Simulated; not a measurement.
Reaction: CHN (SMILES C#N) + H+ → CH2N+ (SMILES C#[NH+])
Each species at its own B3LYP-D3(BJ)/def2-TZVP minimum.

Wanted: proton affinity (enthalpy at 298 K, B3LYP-D3(BJ) rigid-rotor harmonic-oscillator terms), positive where energy is released, in kcal/mol. Open shells are spin-unrestricted; no spin-orbit coupling. CBS(X,Y): correlation extrapolated as X^-3, Hartree-Fock from the larger set (Q,5: extrapolated as (X+1)exp(-9√X)). A bracket is a step between two methods taken in the basis named. The functionals are non-relativistic, so their misses hold any scalar relativity. Double hybrids freeze cores in their MP2 part. '+ core + X2C': CCSD(T) terms for core correlation (cc-pwCVTZ) and scalar relativity (cc-pVTZ-DK).

CCSD(T)/CBS(cc-pVQZ,cc-pV5Z) + [CCSDT(Q) - CCSD(T)]/cc-pVTZ + [CCSDTQ - CCSDT(Q)]/cc-pVDZ + core + X2C gives 169.7 kcal/mol.

Problem. How far off this value is PBE/def2-TZVPD, in which direction, and which of these levels come nearer: r2SCAN/def2-TZVPD, PBE0/def2-TZVPD, wB97M-V/def2-TZVPD, B2PLYP/def2-TZVPD, CCSD(T)/CBS(cc-pVQZ,cc-pV5Z) + core + X2C?

Solution. PBE gives 169.3 kcal/mol, 0.4 kcal/mol below it. Differences of the others: r2SCAN/def2-TZVPD 0.5; PBE0/def2-TZVPD 1.4; wB97M-V/def2-TZVPD -1.9; B2PLYP/def2-TZVPD -0.8; CCSD(T)/CBS(cc-pVQZ,cc-pV5Z) + core + X2C 0.1 kcal/mol. Nearer than PBE: CCSD(T)/CBS(cc-pVQZ,cc-pV5Z) + core + X2C.
